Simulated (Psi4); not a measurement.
# SiNH5 (SMILES [SiH3]N) at HF/STO-3G

Aim: the vertical singlet–triplet gap of SiNH5 at HF/STO-3G, from 2 runs. 

The results are computed with Psi4 1.11.

## Step 1: The system as given

SiNH5: 7 atoms, total charge 0, spin state singlet. SMILES: `[SiH3]N`. The shape is that of a PBE0-D4/def2-TZVP optimisation.

Bond lengths: Si1–N2 1.720 Å, Si1–H3 1.486 Å, Si1–H4 1.486 Å, Si1–H5 1.494 Å, N2–H6 1.007 Å, N2–H7 1.007 Å. Angles: Si1–N2–H6 119.6°, Si1–N2–H7 119.6°, N2–Si1–H3 107.9°, N2–Si1–H4 107.9°, N2–Si1–H5 116.0°, H6–N2–H7 110.7°, H3–Si1–H4 110.5°, H3–Si1–H5 107.3°, H4–Si1–H5 107.3°.

## Step 2: Energy and gradient at HF/STO-3G

File h5nsi.json:

```json
{
  "schema_name": "qcschema_input",
  "schema_version": 1,
  "molecule": {
    "schema_name": "qcschema_molecule",
    "schema_version": 2,
    "symbols": ["Si", "N", "H", "H", "H", "H", "H"],
    "geometry": [-0.78047579, -0.55312284, -0.79812583, 1.15605885, 0.65889081, 1.51419975, -0.03461978, -3.22449638, -1.23461477, -3.42639472, -0.41024064, 0.13027772, -0.69528693, 0.7610494, -3.29562567, 0.73997896, 2.33991558, 2.30448321, 3.04075831, 0.42804186, 1.37936779],
    "molecular_charge": 0,
    "molecular_multiplicity": 1,
    "fix_symmetry": "c1",
    "fix_com": true,
    "fix_orientation": true
  },
  "driver": "gradient",
  "model": {
    "method": "scf",
    "basis": "STO-3G"
  },
  "keywords": {
    "reference": "rhf",
    "puream": true,
    "e_convergence": 1e-09,
    "d_convergence": 1e-08,
    "scf_type": "pk",
    "scf_properties": ["MULLIKEN_CHARGES", "MAYER_INDICES", "WIBERG_LOWDIN_INDICES"]
  }
}
```

The run is started by

```sh
psi4 --qcschema h5nsi.json -n 1 --memory 2200MB
```

stdout:

```text
[...]
  Running in c1 symmetry.
[...]
  Nuclear repulsion =   64.839844746649220
[...]
  Multiplicity = 1
[...]
  Nalpha       = 13
  Nbeta        = 13
[...]
    Number of basis functions: 19
[...]
   @RHF iter   1:  -342.22253869973372   -1.94725e+00   9.38862e-03 DIIS/ADIIS
[...]
   @RHF iter   9:  -342.24580763772298   -1.13687e-12   4.92023e-09 DIIS
[...]
    Orbital Energies [Eh]
    ---------------------
    Doubly Occupied:
       1A    -67.996206     2A    -15.233642     3A     -5.973629
       4A     -3.999397     5A     -3.999335     6A     -3.998660
       7A     -1.049466     8A     -0.674127     9A     -0.576387
      10A     -0.467358    11A     -0.428103    12A     -0.413492
      13A     -0.299141
[...]
  @RHF Final Energy:  -342.24580763772298
   => Energetics <=
    Nuclear Repulsion Energy =             64.8398447466492200
    One-Electron Energy =                -603.9534185857751254
    Two-Electron Energy =                 196.8677662014029863
    Total Energy =                       -342.2458076377229190
[...]
 Multipole Moments:
 ------------------------------------------------------------------------------------
     Multipole            Electronic (a.u.)      Nuclear  (a.u.)        Total (a.u.)
 ------------------------------------------------------------------------------------
 L = 1.  Multiply by 2.5417464519 to convert [e a0] to [Debye]
 Dipole X            :          3.3775856           -3.2098133            0.1677723
 Dipole Y            :          3.5246142           -3.2372143            0.2873999
 Dipole Z            :          1.1137132           -1.2904751           -0.1767619
 Magnitude           :                                                    0.3768170
[...]
  Mulliken Charges: (a.u.)
   Center  Symbol    Alpha    Beta     Spin     Total
       1    SI     6.58780  6.58780  0.00000  0.82440
       2     N     3.80919  3.80919  0.00000 -0.61837
       3     H     0.58246  0.58246  0.00000 -0.16492
       4     H     0.58247  0.58247  0.00000 -0.16493
       5     H     0.58892  0.58892  0.00000 -0.17784
       6     H     0.42458  0.42458  0.00000  0.15083
       7     H     0.42458  0.42458  0.00000  0.15083
   Total alpha = 13.00000, Total beta = 13.00000, Total charge = -0.00000
  Mayer Bond Indices:
[...]
  -Total Gradient:
     Atom            X                  Y                   Z
    ------   -----------------  -----------------  -----------------
       1        0.024974359226     0.017514494989     0.025913815941
       2        0.007747024846     0.009106356649     0.000483015581
       3        0.008955558556    -0.031154554926    -0.005229118275
       4       -0.030944901607     0.001946304229     0.010823111063
       5       -0.001473123469     0.013530140876    -0.031542262884
       6        0.000093759979    -0.009395572182    -0.002122277500
       7       -0.009352677531    -0.001547169635     0.001673716072
[...]
```

The result, in JSON:

```text
{
 "driver": "gradient",
 "model": {
  "method": "scf",
  "basis": "STO-3G"
 },
 "success": true,
 "return_result": [0.024974359225749795, 0.01751449498946379, 0.025913815941492082, 0.007747024845950523, 0.00910635664924403, 0.00048301558073270134, 0.00895555855645696, -0.031154554925774236, -0.00522911827513526, -0.030944901606584807, 0.0019463042288466598, 0.010823111062834845, -0.001473123469147216, 0.013530140875543578, -0.031542262884078354, 9.375997929259028e-05, -0.009395572182240741, -0.002122277499789965, -0.00935267753116048, -0.0015471696351853637, 0.0016737160722564322],
 "properties": {
  "calcinfo_nbasis": 19,
  "calcinfo_nmo": 19,
  "calcinfo_nalpha": 13,
  "calcinfo_nbeta": 13,
  "calcinfo_natom": 7,
  "nuclear_repulsion_energy": 64.83984474664922,
  "return_energy": -342.245807637723,
  "return_gradient": [0.024974359225749795, 0.01751449498946379, 0.025913815941492082, 0.007747024845950523, 0.00910635664924403, 0.00048301558073270134, 0.00895555855645696, -0.031154554925774236, -0.00522911827513526, -0.030944901606584807, 0.0019463042288466598, 0.010823111062834845, -0.001473123469147216, 0.013530140875543578, -0.031542262884078354, 9.375997929259028e-05, -0.009395572182240741, -0.002122277499789965, -0.00935267753116048, -0.0015471696351853637, 0.0016737160722564322],
  "scf_one_electron_energy": -603.9534185857751,
  "scf_two_electron_energy": 196.867766201403,
  "scf_dipole_moment": [0.16777228761796836, 0.28739993284845644, -0.17676185175898618],
  "scf_total_energy": -342.245807637723,
  "scf_total_gradient": [0.024974359225749795, 0.01751449498946379, 0.025913815941492082, 0.007747024845950523, 0.00910635664924403, 0.00048301558073270134, 0.00895555855645696, -0.031154554925774236, -0.00522911827513526, -0.030944901606584807, 0.0019463042288466598, 0.010823111062834845, -0.001473123469147216, 0.013530140875543578, -0.031542262884078354, 9.375997929259028e-05, -0.009395572182240741, -0.002122277499789965, -0.00935267753116048, -0.0015471696351853637, 0.0016737160722564322],
  "scf_iterations": 9
 }
}
```

Run time: 1.6 s. Hardware: 1 thread of Intel Xeon Platinum 8488C (Sapphire Rapids), shared host; peak memory 0.18 GiB.

## Step 3: The triplet, same level

File run.py:

```python
import numpy as np
from ase.calculators.psi4 import Psi4
from ase import Atoms

mol = Atoms(['Si', 'N', 'H', 'H', 'H', 'H', 'H'], positions=[
    [-0.413010, -0.292700, -0.422350],
    [0.611760, 0.348670, 0.801280],
    [-0.018320, -1.706330, -0.653330],
    [-1.813170, -0.217090, 0.068940],
    [-0.367930, 0.402730, -1.743970],
    [0.391580, 1.238230, 1.219480],
    [1.609100, 0.226510, 0.729930],
])
calc = Psi4(atoms=mol, method='hf', basis='STO-3G', memory='2200MB', num_threads=1, charge=0, multiplicity=3, label='psi4-calc', reference='uhf')
calc.psi4.set_options({'puream': True, 'e_convergence': 1e-09, 'd_convergence': 1e-08, 'scf_type': 'pk', 'maxiter': 100})
mol.calc = calc

forces = mol.get_forces()
print(f'energy: {mol.get_potential_energy():.6f} eV')
print('forces / eV A^-1')
print(np.round(forces, 5))
```

The run is started by

```sh
python run.py
```

psi4-calc.dat:

```text
[...]
  Running in c1 symmetry.
[...]
  Nuclear repulsion =   64.839844758789525
[...]
  Multiplicity = 3
[...]
  Nalpha       = 14
  Nbeta        = 12
[...]
    Number of basis functions: 19
[...]
   @UHF iter   1:  -341.84726703428066   -1.57198e+00   7.49996e-03 ADIIS/DIIS
[...]
   @UHF iter  16:  -341.89740860547408   -2.84217e-13   5.24141e-09 DIIS
[...]
   @S^2 Observed:                2.005590337E+00
[...]
    Orbital Energies [Eh]
    ---------------------
    Alpha Occupied:
       1A    -67.853071     2A    -15.434889     3A     -5.856253
       4A     -3.889110     5A     -3.874911     6A     -3.873888
       7A     -1.239693     8A     -0.699843     9A     -0.699563
      10A     -0.583286    11A     -0.530434    12A     -0.369433
      13A     -0.362884    14A      0.101168
    Alpha Virtual:
      15A      0.550258    16A      0.556303    17A      0.588756
      18A      0.632542    19A      0.670299
    Beta Occupied:
[...]
  @UHF Final Energy:  -341.89740860547408
   => Energetics <=
    Nuclear Repulsion Energy =             64.8398447587895248
    One-Electron Energy =                -604.1222257558797537
    Two-Electron Energy =                 197.3849723916161736
    Total Energy =                       -341.8974086054740837
  UHF NO Occupations:
  HONO-2 :   12  A 1.9988392
  HONO-1 :   13  A 1.0000000
[...]
 Multipole Moments:
 ------------------------------------------------------------------------------------
     Multipole            Electronic (a.u.)      Nuclear  (a.u.)        Total (a.u.)
 ------------------------------------------------------------------------------------
 L = 1.  Multiply by 2.5417464519 to convert [e a0] to [Debye]
 Dipole X            :          0.7362928            0.1220526            0.8583453
 Dipole Y            :          0.2992658            0.2767427            0.5760084
 Dipole Z            :          1.2130983           -0.2689404            0.9441579
 Magnitude           :                                                    1.3999916
[...]
  -Total Gradient:
     Atom            X                  Y                   Z
    ------   -----------------  -----------------  -----------------
       1        0.157020957931     0.096517455618     0.190876742267
       2       -0.098421596529    -0.057324364270    -0.126259131939
       3        0.022136088951    -0.021812190831     0.001360312923
       4       -0.020748219545     0.013798899300     0.018632791610
       5        0.018515396531     0.023986435048    -0.003403888746
       6        0.013358373406    -0.071285049677    -0.061744691415
       7       -0.091861000741     0.016118814812    -0.019462134699
[...]
```

The script printed:

```text
energy: -9303.502366 eV
forces / eV A^-1
[[-8.07434 -4.96313 -9.81528]
 [ 5.06104  2.94774  6.49251]
 [-1.13828  1.12163 -0.06995]
 [ 1.06692 -0.70957 -0.95814]
 [-0.9521  -1.23343  0.17503]
 [-0.68692  3.66562  3.17504]
 [ 4.72368 -0.82886  1.00078]]
```

Run time: 1.9 s. Hardware: 1 thread of Intel Xeon Platinum 8488C (Sapphire Rapids), shared host; peak memory 0.19 GiB.

## Step 4: Summary of results

At HF/STO-3G:

```
                                        quantity          value
                           singlet: total energy  -342.24581 Eh
                          singlet: dipole moment         0.96 D
                            singlet: HOMO energy       -8.14 eV
                            singlet: LUMO energy       13.69 eV
                          singlet: HOMO–LUMO gap       21.83 eV
               singlet: largest force on an atom     2.058 eV/Å
                           triplet: total energy  -341.89741 Eh
                          triplet: dipole moment         3.56 D
                                   triplet: ⟨S²⟩          2.006
               triplet: largest force on an atom    13.644 eV/Å
vertical energy of the triplet above the singlet       9.480 eV
```

**Reading.** At this shape the triplet lies 9.48 eV (915 kJ/mol) above the singlet. The largest force (singlet) is 2.06 eV/Å: the shape isn't a stationary point for this species at this level. In a minimal basis such a difference can be off by several eV, whatever the method.
